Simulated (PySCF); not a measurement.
**CHNO (isocyanic acid) at HF/def2-mTZVPP (max memory mb 1860)**

Aim: the energy of CHNO (isocyanic acid). 

The results are computed with PySCF 2.14.0.

## (1) The molecule

CHNO: 4 atoms, total charge 0, spin state singlet. As SMILES, `N=C=O`. The shape is that of a PBE0-D4/def2-TZVP optimisation.

Bond lengths: N1–C2 1.208 Å, C2–O3 1.161 Å, N1–H4 1.004 Å. Angles: N1–C2–O3 173.0°, C2–N1–H4 125.4°.

## (2) The energy at HF/def2-mTZVPP (max memory mb 1860)

run.py

```python
from pyscf import gto, scf

mol = gto.M(
    atom='''
N      0.505000    -0.390800    -0.422600
C     -0.462300     0.160800     0.046400
O     -1.461800     0.645200     0.383400
H      1.419000    -0.415200    -0.007200
''',
    charge=0,
    verbose=4,
    max_memory=1860,
    basis='def2-mtzvpp',
)

mf = scf.RHF(mol)
mf.kernel()

etot = mf.e_tot
print('Final energy', etot)
mf.analyze()
```

Launch:

```bash
$ OMP_NUM_THREADS=1 python run.py
```

The log of the run:

```text
PySCF version 2.14.0

[INPUT] num. atoms = 4
[INPUT] num. electrons = 22
[INPUT] charge = 0
[INPUT] spin (= nelec alpha-beta = 2S) = 0
[INPUT] symmetry False subgroup None
[INPUT] Mole.unit = angstrom
[INPUT] Symbol           X                Y                Z      unit          X                Y                Z       unit  Magmom
[INPUT]  1 N      0.505000000000  -0.390800000000  -0.422600000000 AA    0.954311692905  -0.738504969480  -0.798598260241 Bohr   0.0
[INPUT]  2 C     -0.462300000000   0.160800000000   0.046400000000 AA   -0.873620387386   0.303867960830   0.087683292180 Bohr   0.0
[INPUT]  3 O     -1.461800000000   0.645200000000   0.383400000000 AA   -2.762401648889   1.219251295569   0.724520996158 Bohr   0.0
[INPUT]  4 H      1.419000000000  -0.415200000000  -0.007200000000 AA    2.681521370758  -0.784614286919  -0.013606028097 Bohr   0.0

nuclear repulsion = 59.4805940974794
number of shells = 32
number of NR pGTOs = 119
number of NR cGTOs = 72
basis = def2-mtzvpp
ecp = {}

******** <class 'pyscf.scf.hf.RHF'> ********
method = RHF
initial guess = minao
damping factor = 0
level_shift factor = 0
DIIS = <class 'pyscf.scf.diis.CDIIS'>
diis_start_cycle = 1
diis_space = 8
diis_damp = 0
SCF conv_tol = 1e-09
SCF conv_tol_grad = None
SCF max_cycles = 50
direct_scf = True
direct_scf_tol = 1e-13
Set gradient conv threshold to 3.16228e-05
Initial guess from minao.
init E= -168.403891760451
  HOMO = -0.337194062510839  LUMO = 0.0930918453765404  gap/eV = 11.70868
cycle= 1 E= -167.741095993322  delta_E= 0.663  |g|= 0.64  |ddm|= 2.17
[... 26 lines left out ...]
Nuclear Repulsion Energy =              59.480594097479376
[... 3 lines left out ...]
DFT Exchange-Correlation Energy =      -20.360268444948403
[... 5 lines left out ...]
MO #4   energy= -1.48242605343065  occ= 2
[... 3 lines left out ...]
MO #8   energy= -0.66027991116739  occ= 2
[... 3 lines left out ...]
MO #12  energy= 0.136314450810033  occ= 0
[... 3 lines left out ...]
MO #16  energy= 0.268773291316927  occ= 0
[... 3 lines left out ...]
MO #20  energy= 0.497104580142186  occ= 0
[... 3 lines left out ...]
MO #24  energy= 0.564654271676201  occ= 0
[... 3 lines left out ...]
MO #28  energy= 0.713596778537962  occ= 0
[... 3 lines left out ...]
MO #32  energy= 0.83161828056677   occ= 0
[... 3 lines left out ...]
MO #36  energy= 1.00457293459883   occ= 0
[... 3 lines left out ...]
MO #40  energy= 1.72357975707385   occ= 0
[... 3 lines left out ...]
MO #44  energy= 2.02747540675597   occ= 0
[... 3 lines left out ...]
MO #48  energy= 2.26402710569335   occ= 0
[... 3 lines left out ...]
MO #52  energy= 2.58463914289089   occ= 0
[... 3 lines left out ...]
MO #56  energy= 3.04596775782306   occ= 0
[... 3 lines left out ...]
MO #60  energy= 3.18663545722345   occ= 0
[... 3 lines left out ...]
MO #64  energy= 3.57835106514791   occ= 0
[... 3 lines left out ...]
MO #68  energy= 4.64209632971711   occ= 0
[... 3 lines left out ...]
MO #72  energy= 45.0524737915734   occ= 0
[... 40 lines left out ...]
pop of  1 C 3dxy          0.00563
pop of  1 C 3dyz          0.00195
pop of  1 C 3dz^2         0.00298
pop of  1 C 3dxz          0.00606
pop of  1 C 3dx2-y2       0.00702
pop of  2 O 1s            1.99999
pop of  2 O 2s            1.64758
pop of  2 O 3s            0.01001
pop of  2 O 4s            0.00060
pop of  2 O 5s            0.00011
pop of  2 O 2px           1.51010
pop of  2 O 2py           1.62694
pop of  2 O 2pz           1.58876
pop of  2 O 3px           0.00273
pop of  2 O 3py           0.00534
pop of  2 O 3pz           0.00431
pop of  2 O 4px           0.00054
pop of  2 O 4py           0.00118
pop of  2 O 4pz           0.00119
pop of  2 O 3dxy          0.00722
pop of  2 O 3dyz          0.00159
pop of  2 O 3dz^2         0.00291
pop of  2 O 3dxz          0.00537
pop of  2 O 3dx2-y2       0.00607
pop of  2 O 4dxy          0.00085
pop of  2 O 4dyz          0.00014
pop of  2 O 4dz^2         0.00029
pop of  2 O 4dxz          0.00048
pop of  2 O 4dx2-y2       0.00056
pop of  3 H 1s            0.70132
pop of  3 H 2s            0.01291
pop of  3 H 2px           0.00152
pop of  3 H 2py           0.00081
pop of  3 H 2pz           0.00103
 ** Mulliken atomic charges  **
charge of    0N =     -0.51481
charge of    1C =      0.65725
charge of    2O =     -0.42486
charge of    3H =      0.28241
Dipole moment(X, Y, Z, Debye):  2.17221, -0.23351,  0.68352
```

It took 2 s on 1 thread of Intel Xeon Platinum 8488C (Sapphire Rapids), shared host; peak memory 0.22 GiB.

## (3) What came out

At HF/def2-mTZVPP (max memory mb 1860):

```
     quantity          value
 total energy  -167.82719 Eh
dipole moment         2.29 D
  HOMO energy      -12.36 eV
  LUMO energy        3.71 eV
HOMO–LUMO gap       16.07 eV
```
